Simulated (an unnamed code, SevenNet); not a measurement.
**How the equilibrium volume per atom of rutile GeO2 moves with the method**

No measured value is used here.

```csv
level (code),value (Å³/atom)
SevenNet-0,9.75
LDA (unnamed code),…
PBE (unnamed code),9.75
PBEsol (unnamed code),…
PBE-D4 (unnamed code),9.55
r²SCAN (unnamed code),9.30
r²SCAN-D4 (unnamed code),9.24
HSE06 (unnamed code),9.27
```

**Question.** Some entries are withheld; supply them.

**Answer.** 
- LDA (unnamed code), value (Å³/atom): 9.16
- PBEsol (unnamed code), value (Å³/atom): 9.42

Cutoffs and k meshes differ between the levels. The unnamed code's density-functional and Hartree–Fock values are scalar-relativistic unless marked +SOC, with PAW data made under PBE.

Machine-learned potentials (SevenNet-0) are trained on DFT data: a solid inside that data is no test of them.
